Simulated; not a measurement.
## How far each method lies from UCCSDT(Q) for SiGeH$_{2}$ (H-bridged), triplet

Geometry: that of the SiGeH2 (H-bridged), singlet, kept fixed. The singlet lies 2.2 eV lower here.

```xyz
4

Si    0.0000   -0.0039    1.5661
Ge    0.0000   -0.0238   -0.5845
H     0.0000    1.3266    0.5226
H     0.0000    0.5003   -2.0341
```

Basis cc-pVTZ. Only valence electrons are correlated (noble-gas cores and the filled d shells of p-block atoms frozen), which leaves 10 electrons in 86 orbitals. R marks a restricted (for open shells ROHF) determinant, U an unrestricted one. Active spaces: valence = (10e, 10o) chosen from the atoms' valence shells. No spin–orbit coupling is included, and no scalar relativity.

Full CI isn't at hand for all of this; UCCSDT(Q) serves as the reference, and is uncertain by the last step of the cluster series or more. The frozen core follows each run's orbitals, which can shift R against U totals by a few meV for light atoms and by up to 0.1 eV past Ca.

HF rows: UHF is the lowest solution found. Coupled cluster chose its determinant by a search with trial CCSD, here up to 0.14 eV above the lowest Hartree–Fock solution of its kind, and MP2 stands on that determinant too.

```
UHF ⟨S²⟩                            : 2.056
⟨S²⟩ of the determinant under UCCSD : 2.059
T1 diagnostic (RCCSD)               : 0.0351
largest doubles amplitude (RCCSD)   : 0.046
T1 diagnostic (UCCSD)               : 0.0258
```

| level | E − E(UCCSDT(Q)) (kJ/mol) | wall time |
| --- | --- | --- |
| UHF† | 627.8 | 12 s |
| UMP2 | 129.7 | – |
| UCCSD | 38.3 | – |
| UCCSD(T) | 6.9 | 7 s (H100) |
| UCCSDT | 2.2 | – |

A dagger marks rows that describe another state than the reference (another or a broken symmetry, a higher spin or other natural occupations), so the difference holds a gap between states beside the method's error.

Run but not shown, since their state, orbitals or frozen core can't be matched to the reference's or they repeat it: RHF, RMP2, RCCSD, RCCSD(T), BCCD(T), RCCSDT, RCCSDT(Q), CASSCF (valence space), NEVPT2 (valence space), MRCISD (valence space), MRCISD+Q (valence space).

Times hold each run's SCF and search for its determinant on a shared host, so for small cases they say little of a method's own cost; rows without a card ran on 1 thread of AMD EPYC 7R13.

Natural occupations of CASSCF (valence space) about the gap: 1.988 1.971 1.957 1.928 1.000 0.995 0.050 0.050 0.045 0.017; effectively unpaired electrons, Σ n²(2−n)², 2.06.
